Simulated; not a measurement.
We consider fcc Ir, described by PBE (PAW).

A relaxed, unreconstructed slab of the (221) face has 18 atoms, two equal faces of 22.484 Å² each and an energy of -214828.2667 eV. A bulk cell of 18 atoms with the same orientation and in-plane k mesh has -214835.6152 eV. Energies are extrapolated to zero smearing.

Run with plane-wave cutoff 500 eV, 8×20×1 k mesh (along the axes of the cell as run), Fermi–Dirac smearing 0.1 eV, scalar-relativistic PAW data made under PBE.

Worked out: γ = (E_slab − N E_bulk per atom)/2A = [-214828.2667 − 18 × (-214835.6152/18)]/(2 × 22.484) = 0.1634 eV/Å². With 16.022 J/m² per eV/Å² this is 2.62 J/m², or 3.67 eV per surface cell and face.
